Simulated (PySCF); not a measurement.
Match the calculated data to a structure.

All candidates are C6H8.

| technique | computed result |
| --- | --- |
| 13C NMR | chemical shifts (computed TMS as zero) by class: 93.9 (1 C), 76.9 (1 C), 29.9 (2 C), 23.7 (1 C), 17.9 (1 C) ppm [GIAO PBE0/pcSseg-1] |
| 1H NMR | chemical shifts (computed TMS as zero) by class: 3.04 (1 H), 2.36 (2 H), 2.25 (2 H), 2.00 (1 H), 1.94 (1 H), 1.73 (1 H) ppm [GIAO PBE0/pcSseg-1] |
| Dipole | 0.87 D [PBE0/pcSseg-1] |
| Rotational structure | rotational constants A, B, C: 9.250, 2.446, 2.179 GHz [GFN2-xTB] |

The electronic properties come from PySCF, for the isolated species, density fitting. Levels stand in brackets. The structure is a single GFN2-xTB conformer in the gas phase; no vibrational or solvent corrections. NMR classes are plain means over equivalent atoms (diastereotopic ones count apart unless rotation or inversion swaps them), as if these changed places fast.

Problem. Which candidate is it?
A. `C#CC1CCC1`
B. `C=C(C)C#CC`
C. `C#C[C@@H]1C[C@@H]1C`
D. `C/C=C\C1=CC1`
E. `C1=CCC=CC1`

Solution. A. It is `C#CC1CCC1`. Numbering: `[CH:1]#[C:2][CH:3]1[CH2:4][CH2:5][CH2:6]1`. Its formula, C6H8, gives 3 degrees of unsaturation: 1 ring and 2 π bonds in the structure found. 6 carbons fall into 5 classes; from least to most shielded: alkyne carbon [C2] (93.9 ppm), terminal alkyne carbon [C1] (76.9 ppm), four-membered-ring carbon [C4/C6] (29.9 ppm, 2 C), propargylic carbon [C3] (23.7 ppm), four-membered-ring carbon [C5] (17.9 ppm). Hydrogen classes from least to most shielded: 1 H on a propargylic carbon, C3 (3.04 ppm), 2 H on 2 four-membered-ring carbons, C4/C6 (2.36 ppm), 2 H on 2 four-membered-ring carbons, C4/C6 (2.25 ppm), 1 H on a four-membered-ring carbon, C5 (2.00 ppm), 1 H on a four-membered-ring carbon, C5 (1.94 ppm), 1 H on a terminal alkyne carbon, C1 (1.73 ppm). The optimised geometry has point group Cs and is an asymmetric top.

The others, at the same levels:
- `C/C=C\C1=CC1` fails: it has 6 carbon classes against 5; its computed 13C shifts are 144.9 (1 C), 122.7 (1 C), 120.9 (1 C), 108.7 (1 C), 16.9 (1 C), 10.7 (1 C) ppm, 1H shifts are 6.88 (1 H), 6.59 (1 H), 6.39 (1 H), 2.40 (3 H), 1.40 (2 H) ppm and rotational constant A is 8.082 GHz (against 9.250 GHz).
- `C#C[C@@H]1C[C@@H]1C` fails: it has 6 carbon classes against 5; its computed 13C shifts are 90.1 (1 C), 72.0 (1 C), 17.6 (1 C), 17.5 (1 C), 16.2 (1 C), 8.2 (1 C) ppm, 1H shifts are 1.45 (1 H), 1.31 (3 H), 1.15 (1 H), 0.95 (1 H), 0.83 (1 H), 0.17 (1 H) ppm and rotational constant A is 6.090 GHz (against 9.250 GHz).
- `C=C(C)C#CC` fails: it has 6 carbon classes against 5; its computed 13C shifts are 135.4 (1 C), 128.1 (1 C), 95.7 (1 C), 87.3 (1 C), 27.3 (1 C), 5.6 (1 C) ppm, 1H shifts are 5.55 (1 H), 5.49 (1 H), 2.16 (3 H), 1.95 (3 H) ppm and smallest rotational constant is 1.517 GHz (against 2.179 GHz).
- `C1=CCC=CC1` fails: it has 2 carbon classes against 5; its computed 13C shifts are 131.3 (4 C), 30.5 (2 C) ppm, 1H shifts are 5.95 (4 H), 2.88 (4 H) ppm and rotational constant A is 5.236 GHz (against 9.250 GHz).

Each candidate is one conformer, not necessarily the lowest. Dipoles, sizes and rotational constants follow the conformer. The torsions of the flexible species, by atom-mapped SMILES:
- `[CH3:1]/[CH:2]=[CH:3]\[C:4]1=[CH:5][CH2:6]1`: C2–C3–C4–C5 180°

Timing: 8 timed runs behind this (inputs of 14 atoms) took 10 to 28 s of wall time each (median 17 s), on one thread of Arm Neoverse N1 or Arm Neoverse V2 (where recorded). Some hosts were shared with other jobs.
